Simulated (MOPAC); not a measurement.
**CH7BSi (SMILES CB[SiH3]): PM6-D3H4X**

What is the adiabatic ionisation energy of CH7BSi at PM6-D3H4X? 

The results are computed with MOPAC 23.2.5.

4 further runs of the same task are left out: 1 that didn't finish, 3 set aside as unsound or not needed.

## (1) Starting point

The species is CH7BSi (10 atoms), meant as a singlet with charge 0. As SMILES, `CB[SiH3]`. All atoms were displaced at random from a relaxed shape. The run starts from this shape.

Bond lengths: C1–B2 1.547 Å, B2–Si3 1.991 Å, C1–H4 1.103 Å, C1–H5 1.124 Å, C1–H6 1.110 Å, B2–H7 1.208 Å, Si3–H8 1.486 Å, Si3–H9 1.493 Å, Si3–H10 1.492 Å. Some angles: C1–B2–Si3 125.1°, C1–B2–H7 116.3°, Si3–B2–H7 118.5°, B2–C1–H4 103.4°, B2–C1–H5 115.2°, B2–C1–H6 117.7°, B2–Si3–H8 113.0°, B2–Si3–H9 114.0°, B2–Si3–H10 108.1°, H4–C1–H5 105.1°.

## (2) A geometry optimisation at PM6-D3H4X

Input file job.mop:

```
GRADIENTS CYCLES=300 GNORM=0.02 EF MULLIK DISP PM6-D3H4X AUX(PRECISION=6) T=10M THREADS=1
CH7BSi optimise
CB[SiH3]
C     -1.077012     0.963533    -0.574251
B      0.125019    -0.005705    -0.676393
Si     1.017964    -0.889678     0.867803
H     -1.948974     0.304305    -0.718443
H     -1.148634     1.726351    -1.396308
H     -1.248625     1.472461     0.396670
H      0.492598    -0.286698    -1.791829
H      1.162104    -2.357922     0.693310
H      0.334881    -0.662469     2.176193
H      2.390331    -0.319604     0.998419
```

Run with:

```console
$ mopac job.mop
```

job.out:

```text
MOPAC v23.2.5
PM6-D3H4X CALCULATION RESULTS
[...]
 *  GNORM      - EXIT WHEN GRADIENT NORM DROPS BELOW 0.020
[...]
           Empirical Formula: C H7 B Si  =    10 atoms
      MOLECULAR POINT GROUP   :   C1
[...]
 CYCLE:     1 TIME:   0.008 TIME LEFT: 10.00M  GRAD.:    50.146 HEAT:  52.12861
[...]
 CYCLE:    59 TIME:   0.000 TIME LEFT: 10.00M  GRAD.:     0.018 HEAT:  49.77088
[...]
     SCF FIELD WAS ACHIEVED
[...]
                              SUM =         49.77088 KCAL/MOL = FINAL HEAT OF FORMATION
          TOTAL ENERGY            =       -343.74434 EV
          ELECTRONIC ENERGY       =      -1093.45474 EV
          CORE-CORE REPULSION     =        749.71041 EV
          COSMO AREA              =        119.01 SQUARE ANGSTROMS
          COSMO VOLUME            =        107.40 CUBIC ANGSTROMS
          GRADIENT NORM           =          0.01796          =       0.00568 PER ATOM
          IONIZATION POTENTIAL    =          8.953926 EV
          HOMO LUMO ENERGIES (EV) =         -8.954 -0.504
          NO. OF FILLED LEVELS    =          9
          MOLECULAR WEIGHT        =         57.9618         POINT GROUP:  C1
[...]
                             CARTESIAN COORDINATES
   1    C       -1.104369990     0.955353500    -0.574032426
   2    B        0.108165023    -0.009632631    -0.725200058
   3   Si        1.031846607    -0.884137854     0.900429430
   4    H       -1.991837158     0.297578456    -0.741035497
   5    H       -1.069097481     1.732814668    -1.363462023
   6    H       -1.171084220     1.423692553     0.425636973
   7    H        0.489461029    -0.250964048    -1.825865051
   8    H        1.124683773    -2.359009565     0.664506283
   9    H        0.317652495    -0.649064713     2.192462109
  10    H        2.410257368    -0.306769410     0.992627873
           Empirical Formula: C H7 B Si  =    10 atoms
[...]
              NET ATOMIC CHARGES AND DIPOLE CONTRIBUTIONS
  ATOM NO.   TYPE          CHARGE      No. of ELECS.   s-Pop       p-Pop       d-Pop
    1          C          -0.603836        4.6038     1.09947     3.50436
    2          B           0.011102        2.9889     1.16758     1.82132
    3         Si           0.060399        3.9396     1.28373     2.19850     0.45737
    4          H           0.183368        0.8166     0.81663
    5          H           0.170011        0.8300     0.82999
    6          H           0.166445        0.8336     0.83356
    7          H           0.042564        0.9574     0.95744
    8          H          -0.008772        1.0088     1.00877
    9          H          -0.014701        1.0147     1.01470
   10          H          -0.006580        1.0066     1.00658
 DIPOLE           X         Y         Z       TOTAL
 POINT-CHG.    -0.101    -0.109    -0.126     0.195
 HYBRID        -0.566     0.374    -0.107     0.687
 SUM           -0.668     0.265    -0.232     0.755
[...]
 * JOB ENDED NORMALLY *
[...]
```

Run time: 0.2 s. Hardware: 1 thread of Arm Neoverse V2, shared host.

Step by step:

```tsv
step	energy from the first frame kept (eV)	largest force (eV/Å)
0	0.0000	1.2233
3	-0.0843	0.3832
6	-0.0929	0.2484
9	-0.0996	0.0837
12	-0.1015	0.0359
15	-0.1019	0.0238
18	-0.1021	0.0134
21	-0.1021	0.0096
24	-0.1022	0.0075
27	-0.1022	0.0037
30	-0.1022	0.0019
33	-0.1022	0.0009
36	-0.1022	0.0007
39	-0.1022	0.0011
42	-0.1022	0.0019
45	-0.1022	0.0008
48	-0.1022	0.0034
51	-0.1022	0.0010
54	-0.1022	0.0012
57	-0.1022	0.0004
58	-0.1022	0.0003
```

After the run. Bond lengths: C1–B2 1.557 Å, B2–Si3 2.064 Å, C1–H4 1.117 Å, C1–H5 1.109 Å, C1–H6 1.106 Å, B2–H7 1.190 Å, Si3–H8 1.497 Å, Si3–H9 1.495 Å, Si3–H10 1.497 Å. Some angles: C1–B2–Si3 122.3°, C1–B2–H7 117.7°, Si3–B2–H7 120.0°, B2–C1–H4 103.8°, B2–C1–H5 109.9°, B2–C1–H6 113.4°, B2–Si3–H8 108.7°, B2–Si3–H9 113.6°, B2–Si3–H10 107.3°, H4–C1–H5 109.4°.

## (3) The doublet cation: a structure relaxation at PM6-D3H4X

Input file job.mop:

```
CYCLES=300 DISP CHARGE=1 GNORM=0.05 UHF PM6-D3H4X AUX(PRECISION=9) THREADS=1
CH7BSi, PM6-D3H4X

C     -1.104370 +1     0.955353 +1    -0.574032 +1
B      0.108165 +1    -0.009633 +1    -0.725200 +1
Si     1.031847 +1    -0.884138 +1     0.900429 +1
H     -1.991837 +1     0.297578 +1    -0.741035 +1
H     -1.069097 +1     1.732815 +1    -1.363462 +1
H     -1.171084 +1     1.423693 +1     0.425637 +1
H      0.489461 +1    -0.250964 +1    -1.825865 +1
H      1.124684 +1    -2.359010 +1     0.664506 +1
H      0.317652 +1    -0.649065 +1     2.192462 +1
H      2.410257 +1    -0.306769 +1     0.992628 +1
```

Run with:

```console
$ mopac job.mop
```

job.out, cut to the lines that bear on the results:

```text
MOPAC v23.2.5
PM6-D3H4X CALCULATION RESULTS
[...]
 *  GNORM      - EXIT WHEN GRADIENT NORM DROPS BELOW 0.050
[...]
           Empirical Formula: C H7 B Si  =    10 atoms
      MOLECULAR POINT GROUP   :   C1
[...]
 CYCLE:     1 TIME:   0.008 TIME LEFT:  2.00D  GRAD.:   122.351 HEAT:  251.0760
[...]
 CYCLE:   138 TIME:   0.000 TIME LEFT:  2.00D  GRAD.:     0.075 HEAT:  235.0951
[...]
     SCF FIELD WAS ACHIEVED
[...]
                              SUM =        235.09512 KCAL/MOL = FINAL HEAT OF FORMATION
          TOTAL ENERGY            =       -335.69483 EV
          ELECTRONIC ENERGY       =      -1083.48708 EV
          CORE-CORE REPULSION     =        747.79226 EV
          COSMO AREA              =        120.43 SQUARE ANGSTROMS
          COSMO VOLUME            =        109.41 CUBIC ANGSTROMS
          GRADIENT NORM           =          0.07513          =       0.02376 PER ATOM
          IONIZATION POTENTIAL    =         13.278944 EV
          ALPHA SOMO LUMO (EV)    =        -13.279 -5.317
          BETA  SOMO LUMO (EV)    =        -16.298 -6.948
          NO. OF ALPHA ELECTRONS  =          9
          NO. OF BETA  ELECTRONS  =          8
          MOLECULAR WEIGHT        =         57.9618         POINT GROUP:  C1
[...]
                             CARTESIAN COORDINATES
[...]
              NET ATOMIC CHARGES AND DIPOLE CONTRIBUTIONS
  ATOM NO.   TYPE          CHARGE      No. of ELECS.   s-Pop       p-Pop       d-Pop
    1          C          -0.686517        4.6865     1.11023     3.57629
    2          B           0.352928        2.6471     1.16658     1.48049
    3         Si           0.620383        3.3796     1.23963     1.71195     0.42804
    4          H           0.237702        0.7623     0.76230
    5          H           0.237719        0.7623     0.76228
    6          H           0.220217        0.7798     0.77978
    7          H           0.081245        0.9188     0.91876
    8          H          -0.021997        1.0220     1.02200
    9          H          -0.021049        1.0210     1.02105
   10          H          -0.020631        1.0206     1.02063
 DIPOLE           X         Y         Z       TOTAL
 POINT-CHG.     0.480    -0.731    -0.498     1.006
 HYBRID        -0.172     0.238     0.135     0.323
 SUM            0.308    -0.493    -0.363     0.685
[...]
 * JOB ENDED NORMALLY *
[...]
```

Run time: 0.48 s. Hardware: 1 thread of Arm Neoverse V2, shared host.

The path in brief:

```tsv
step	energy from the first frame kept (eV)	largest force (eV/Å)
0	0.0000	3.4011
6	-0.6224	0.7693
12	-0.6845	0.0686
18	-0.6866	0.0228
24	-0.6872	0.0141
30	-0.6876	0.0081
36	-0.6881	0.0191
42	-0.6885	0.0173
48	-0.6893	0.0645
54	-0.6903	0.0115
60	-0.6906	0.0209
66	-0.6908	0.0056
72	-0.6909	0.0229
78	-0.6910	0.0032
84	-0.6910	0.0070
90	-0.6920	0.0778
96	-0.6926	0.0694
102	-0.6927	0.0382
108	-0.6929	0.0400
114	-0.6930	0.0116
120	-0.6930	0.0141
126	-0.6930	0.0043
132	-0.6930	0.0021
137	-0.6930	0.0017
```

After the run. Bond lengths: C1–B2 1.506 Å, B2–Si3 2.284 Å, C1–H4 1.127 Å, C1–H5 1.127 Å, C1–H6 1.116 Å, B2–H7 1.184 Å, Si3–H8 1.474 Å, Si3–H9 1.476 Å, Si3–H10 1.478 Å. Some angles: C1–B2–Si3 118.8°, C1–B2–H7 142.1°, Si3–B2–H7 99.1°, B2–C1–H4 107.5°, B2–C1–H5 107.6°, B2–C1–H6 117.0°, B2–Si3–H8 104.4°, B2–Si3–H9 97.9°, B2–Si3–H10 92.8°, H4–C1–H5 107.9°.

## (4) What came out

Level: PM6-D3H4X.

| quantity | value |
| --- | --- |
| run 1, PM6-D3H4X: total energy at the end | -12.63237 Eh |
| run 1, PM6-D3H4X: dipole moment | 0.76 D |
| run 1, PM6-D3H4X: HOMO energy | -8.95 eV |
| run 1, PM6-D3H4X: LUMO energy | -0.50 eV |
| run 1, PM6-D3H4X: HOMO–LUMO gap | 8.45 eV |
| run 1, PM6-D3H4X: dispersion energy | -2.15 kJ/mol |
| run 1, PM6-D3H4X: heat of formation | 49.8 kcal/mol |
| doublet cation: total energy at the end | -12.33656 Eh |
| doublet cation: HOMO energy (over α and β) | -13.28 eV |
| doublet cation: LUMO energy (over α and β) | -6.95 eV |
| doublet cation: dispersion energy | -2.71 kJ/mol |
| doublet cation: heat of formation | 235.1 kcal/mol |
| doublet cation: ⟨S²⟩ | 0.752 |
| adiabatic ionisation energy (to the doublet cation, no zero-point term) | 8.036 eV |

The adiabatic ionisation energy (to the doublet cation, no zero-point term) is 8.04 eV (775 kJ/mol). The optimisation (run 1, PM6-D3H4X) took 58 steps and changed the energy by -0.102 eV. The optimisation (doublet cation) took 137 steps and changed the energy by -0.693 eV.
